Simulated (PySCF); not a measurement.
Gas-phase reaction: 4 CH3NH2 = 4 NH3 + C4H8 (1-butene)

Computed with PySCF (xtb for GFN2) and rigid-rotor harmonic-oscillator thermochemistry at 1 bar. † marks an energy on the PBE0/def2-TZVP geometry and frequencies; other levels use their own. MP2 and CCSD(T) freeze the core. All species are closed-shell singlets. MP2 isn't extrapolated to the basis-set limit. CCSD(T) isn't extrapolated to the basis-set limit.

| level | ΔH°(298 K), kJ |
|---|---|
| CCSD(T)/def2-SVP† | -56 |
| GFN2-xTB | 89 |
| HF/def2-TZVP† | -71 |
| M06-2X/def2-TZVP† | -66 |
| MP2/def2-SVP† | ? |
| PBE/def2-TZVP† | ? |
| PBE0/def2-QZVP† | ? |
| r2SCAN/def2-TZVP† | -77 |
| ωB97X-V/def2-TZVP† | ? |

### Question
Some entries are withheld; supply them.

### Answer

- MP2/def2-SVP†, ΔH°(298 K), kJ: -60
- PBE/def2-TZVP†, ΔH°(298 K), kJ: -70
- PBE0/def2-QZVP†, ΔH°(298 K), kJ: -71
- ωB97X-V/def2-TZVP†, ΔH°(298 K), kJ: -60
